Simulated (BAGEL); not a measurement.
# C3H3N (SMILES [H]/N=C/C#C): HF/3-21G (density fitting with cc-pvqz-jkfit)

What is the energy change on altering one bond length of C3H3N at HF/3-21G (density fitting with cc-pvqz-jkfit)? 

The results are computed with BAGEL 1.2.2.

1 further run of the same task is left out (set aside as unsound or not needed).

### 1 The structure to begin with

The species is C3H3N (7 atoms), meant as a singlet with charge 0. SMILES: `[H]/N=C/C#C`. Geometry: relaxed at PBE0-D4/def2-TZVP.

Bond lengths: N2–C3 1.269 Å, C3–C4 1.429 Å, C4–C5 1.201 Å, H1–N2 1.019 Å, C3–H6 1.096 Å, C5–H7 1.065 Å. Angles: N2–C3–C4 121.8°, C3–C4–C5 176.6°, N2–C3–H6 123.7°, C4–C3–H6 114.5°, H1–N2–C3 110.0°, C4–C5–H7 178.7°.

### 2 A single-point energy at HF/3-21G (density fitting with cc-pvqz-jkfit)

hf.json

```json
{ "bagel": [

{
  "title": "molecule",
  "basis": "3-21g",
  "df_basis": "cc-pvqz-jkfit",
  "angstrom": "true",
  "geometry": [
    { "atom": "H", "xyz": [    0.841710,   -2.014980,    1.203370 ] },
    { "atom": "N", "xyz": [    0.102900,   -1.529480,    0.695820 ] },
    { "atom": "C", "xyz": [    0.496610,   -0.371020,    0.360310 ] },
    { "atom": "C", "xyz": [   -0.343680,    0.528040,   -0.365300 ] },
    { "atom": "C", "xyz": [   -0.996310,    1.332180,   -0.974190 ] },
    { "atom": "H", "xyz": [    1.491240,    0.025700,    0.594490 ] },
    { "atom": "H", "xyz": [   -1.592480,    2.029580,   -1.514510 ] }
  ]
},
{ "title": "hf" },
{ "title": "print", "file": "orbitals.molden", "orbitals": "true" }

]}
```

The run is started by

```console
$ BAGEL_NUM_THREADS=1 BAGEL hf.json > hf.out
```

Output:

```text
* using 1 threads per process

  ===============================================================
  ===============================================================

  *** Geometry ***

  { "atom" : "H", "xyz" : [      1.590601,     -3.807760,      2.274040 ] },
  { "atom" : "N", "xyz" : [      0.194453,     -2.890298,      1.314909 ] },
  { "atom" : "C", "xyz" : [      0.938457,     -0.701126,      0.680887 ] },
  { "atom" : "C", "xyz" : [     -0.649461,      0.997851,     -0.690317 ] },
  { "atom" : "C", "xyz" : [     -1.882753,      2.517455,     -1.840952 ] },
  { "atom" : "H", "xyz" : [      2.818035,      0.048566,      1.123423 ] },
  { "atom" : "H", "xyz" : [     -3.009351,      3.835350,     -2.862009 ] },

  Number of auxiliary basis functions:      577

  Since a DF basis is specified, we compute 2- and 3-index integrals:
    o Being stored without compression. Storage requirement is 0.008 GB

  Number of basis functions:       42
  Number of electrons      :       28

    * METHOD: MOLECULE                             0.25

  *** RHF ***

  === Nuclear Repulsion ===
    90.4536800953

      * DIIS with orbital gradients will be used.

  === RHF iteration (3-21g) ===
      0       -168.63294585          0.02640833           0.03
      1       -168.71320034          0.01618405           0.03
      2       -168.74433624          0.00284129           0.03
      3       -168.74628744          0.00097070           0.03
      4       -168.74649590          0.00043912           0.03
      5       -168.74655696          0.00020014           0.03
      6       -168.74657626          0.00008754           0.03
      7       -168.74658019          0.00003036           0.03
      8       -168.74658071          0.00001646           0.03
      9       -168.74658081          0.00001081           0.03
     10       -168.74658087          0.00000352           0.03
     11       -168.74658088          0.00000139           0.03
     12       -168.74658088          0.00000040           0.03
     13       -168.74658088          0.00000012           0.03
     14       -168.74658088          0.00000005           0.03
     15       -168.74658088          0.00000003           0.03
     16       -168.74658088          0.00000001           0.03
     17       -168.74658088          0.00000001           0.03
    * SCF iteration converged.

    * Permanent dipole moment:
           (   -0.725825,    -0.461616,    -0.097263) a.u.

    * METHOD: HF                                   0.59

    * METHOD: PRINT                                0.00

  ===============================================================
```

It took 1 s on 1 thread of Arm Neoverse V2, shared host.

### 3 The distorted shape, same level

calc.json

```json
{ "bagel" : [

{
  "title" : "molecule",
  "basis" : "3-21g",
  "df_basis" : "cc-pvqz-jkfit",
  "angstrom" : true,
  "geometry" : [
    { "atom" : "H", "xyz" : [       0.931145,      -2.119601,       1.284426 ] },
    { "atom" : "N", "xyz" : [       0.192335,      -1.634101,       0.776876 ] },
    { "atom" : "C", "xyz" : [       0.586045,      -0.475641,       0.441366 ] },
    { "atom" : "C", "xyz" : [      -0.254245,       0.423419,      -0.284244 ] },
    { "atom" : "C", "xyz" : [      -0.906875,       1.227559,      -0.893134 ] },
    { "atom" : "H", "xyz" : [       1.580675,      -0.078921,       0.675546 ] },
    { "atom" : "H", "xyz" : [      -1.592480,       2.029580,      -1.514510 ] }
  ]
},

{
  "title" : "hf"
},

{
  "title" : "print",
  "file" : "orbitals.molden",
  "orbitals" : true
}

]}
```

The run is started by

```console
$ BAGEL_NUM_THREADS=1 BAGEL calc.json > calc.out
```

Output:

```text
* using 1 threads per process

  ===============================================================
  ===============================================================

  *** Geometry ***

  { "atom" : "H", "xyz" : [      1.759609,     -4.005465,      2.427213 ] },
  { "atom" : "N", "xyz" : [      0.363460,     -3.088003,      1.468083 ] },
  { "atom" : "C", "xyz" : [      1.107465,     -0.898831,      0.834061 ] },
  { "atom" : "C", "xyz" : [     -0.480453,      0.800146,     -0.537143 ] },
  { "atom" : "C", "xyz" : [     -1.713745,      2.319750,     -1.687779 ] },
  { "atom" : "H", "xyz" : [      2.987043,     -0.149139,      1.276597 ] },
  { "atom" : "H", "xyz" : [     -3.009351,      3.835350,     -2.862009 ] },

  Number of auxiliary basis functions:      577

  Since a DF basis is specified, we compute 2- and 3-index integrals:
    o Being stored without compression. Storage requirement is 0.008 GB

  Number of basis functions:       42
  Number of electrons      :       28

    * METHOD: MOLECULE                             0.25

  *** RHF ***

  === Nuclear Repulsion ===
    89.9023631895

      * DIIS with orbital gradients will be used.

  === RHF iteration (3-21g) ===
      0       -168.61182301          0.02660389           0.03
      1       -168.69510830          0.01618301           0.03
      2       -168.72661010          0.00283101           0.03
      3       -168.72866052          0.00088601           0.03
      4       -168.72886174          0.00041234           0.03
      5       -168.72891835          0.00021480           0.03
      6       -168.72893655          0.00009629           0.03
      7       -168.72894120          0.00003150           0.03
      8       -168.72894176          0.00001701           0.03
      9       -168.72894186          0.00001112           0.03
     10       -168.72894193          0.00000324           0.03
     11       -168.72894194          0.00000132           0.03
     12       -168.72894194          0.00000047           0.03
     13       -168.72894194          0.00000014           0.03
     14       -168.72894194          0.00000005           0.03
     15       -168.72894194          0.00000003           0.03
     16       -168.72894194          0.00000001           0.03
     17       -168.72894194          0.00000001           0.03
    * SCF iteration converged.

    * Permanent dipole moment:
           (   -0.682913,    -0.514061,    -0.057410) a.u.

    * METHOD: HF                                   0.59

    * METHOD: PRINT                                0.00

  ===============================================================
```

Wall time 1 s (1 thread of Arm Neoverse V2, shared host).

### 4 Summary of results

Level: HF/3-21G (density fitting with cc-pvqz-jkfit).

| quantity | value |
| --- | --- |
| first shape: total energy | -168.74658 Eh |
| first shape: dipole moment | 2.20 D |
| first shape: HOMO energy | -10.42 eV |
| first shape: LUMO energy | 3.12 eV |
| first shape: HOMO–LUMO gap | 13.55 eV |
| distorted shape: total energy | -168.72894 Eh |
| distorted shape: dipole moment | 2.18 D |
| distorted shape: HOMO energy | -10.40 eV |
| distorted shape: LUMO energy | 3.17 eV |
| distorted shape: HOMO–LUMO gap | 13.56 eV |
| energy change with the C5–H7 bond stretched from 1.065 to 1.224 Å | 0.480 eV |

With the C5–H7 bond stretched from 1.065 to 1.224 Å the energy rises by 0.48 eV (46.3 kJ/mol). The first shape isn't relaxed at this level, so the change isn't measured from a minimum.
